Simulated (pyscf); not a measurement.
Optimised with ωB97X-D3(BJ)/def2-SVP in PySCF.

**Question.** For the elementary gas-phase step `[OH][Si]([OH])([OH])[O][C]([F])([F])[F]` → `[O]=[C]([F])[F]` + `[OH][Si]([OH])([OH])[F]` (singlet surface; C–F, O–Si broken, F–Si formed), what barrier and reaction energy does ωB97M-D3(BJ)/def2-TZVP give, measured from the reactant's lowest minimum found?

**Answer.** ΔE‡ = 32.6 kcal/mol, ΔE = -0.7 kcal/mol. Zero-point energy shifts the barrier by +0.2 kcal/mol. It is an elimination, with an imaginary mode of 294i cm⁻¹. On the product side the descent ends in a complex, 4.8 kcal/mol under the separated species and 37.5 kcal/mol under the saddle at ωB97X-D3(BJ)/def2-TZVP. One saddle was located; it need not be the lowest between these sides.
